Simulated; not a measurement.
Debugging a relaxed scan of one distance of CH2N2, SMILES N=C=N (unnamed code through its Python package).

`run_relaxed_scan.py`
```python
"""Relaxed scan of one distance in CH2N2."""

import dft as az
from ase import Atoms
import numpy as np

atoms = Atoms(["N", "C", "N", "H", "H"], positions=[
    (-1.0993, -0.144, 0.2404),
    (-0.0114, -0.0091, -0.0043),
    (1.0997, 0.0882, -0.2493),
    (-1.6131, 0.3905, -0.5021),
    (1.674, -0.3993, 0.4739),
])
geometry = az.Crystal.molecule_from_ase(atoms)

model = geometry.calculation().functional("pbe")
symbols = [site.symbol for site in geometry.cartesian_sites]
pairs = [(0, 1), (0, 3), (1, 2), (2, 4)]
print("held (A)   E (eV)        ", "  ".join(f"{symbols[i]}{i}-{symbols[j]}{j}" for i, j in pairs))
for length in [0.96, 1.04, 1.13, 1.25, 1.41]:
    rep = model.relax(constraints=[az.DistanceConstraint((2, 4), at=length)], force_tolerance=0.02, max_steps=60).run(threads=1, backend="cpu").report
    xyz = np.array(rep["positions_ang"])
    print(f"{length:6.2f} {rep['free_energy_ev']:14.5f}  ", "  ".join(f"{np.linalg.norm(xyz[i] - xyz[j]):.3f}" for i, j in pairs))
```

```console
$ python run_relaxed_scan.py
held (A)   E (eV)         N0-C1  N0-H3  C1-N2  N2-H4
Traceback (most recent call last):
  File "run_relaxed_scan.py", line 21, in <module>
    rep = model.relax(constraints=[az.DistanceConstraint((2, 4), at=length)], force_tolerance=0.02, max_steps=60).run(threads=1, backend="cpu").report
          ~~~~~~~~~~~~~~~~~~~~~~~~~~~~~~~~~~~~~~~~~~~~~~~~~~~~~~~~~~~~~~~~~~~~~~~~~~~~~~~~~~~~~~~~~~~~~~~~~~~~~~~~~~~^^^^^^^^^^^^^^^^^^^^^^^^^^
  ...
dft.RefusalError: crystal.periodic: [false, false, false] — plane waves serve no molecule in free space; run it in a periodic box (the manual's SCF settings, § Molecules in a box). Leave crystal.periodic out and type crystal.lattice, kpoints, scf.occupations.method, an open shell's moments and, for an ion, output.charged_corrections. Or set basis.gaussian
$ echo $?
1
```
(Library frames cut from the traceback.)

Why does it end like this?

The fault: no basis is stated. The correction:

```diff
--- before
+++ after
@@ -15,3 +15,7 @@
 
-model = geometry.calculation().functional("pbe")
+model = (
+    geometry.calculation()
+    .basis(gaussian="def2-SVP")
+    .functional("pbe")
+)
 symbols = [site.symbol for site in geometry.cartesian_sites]
```

After the fix:

```console
$ python run_relaxed_scan.py
held (A)   E (eV)         N0-C1  N0-H3  C1-N2  N2-H4
DeckWarning: relax.constraints: the input's atoms, or those drawn, lie off the distances that are held; a relaxation that starts there is brought onto them ahead of its first SCF, by positions alone, an atom by 4.21e-2 Å at the most. With the symmetry detection on, the symmetry is detected on the input's atoms as so [...]
  0.96    -4040.92404   1.234  1.024  1.231  0.960
  1.04    -4041.01911   1.234  1.024  1.235  1.040
  1.13    -4040.83992   1.235  1.025  1.239  1.130
  1.25    -4040.36431   1.236  1.026  1.243  1.250
  1.41    -4039.59143   1.237  1.027  1.246  1.410
```
(Warnings from the package without file and line, shortened, repeats left out.)

Caveats:
- Total energies depend on the basis set; only differences at equal settings carry meaning.
- The energies are electronic: no zero-point or thermal terms, and the basis set is short of its limit.
- Finished in 44 s on 1 thread of AMD EPYC 7B13 (Zen 3), on a shared host, peak memory 0.19 GiB.
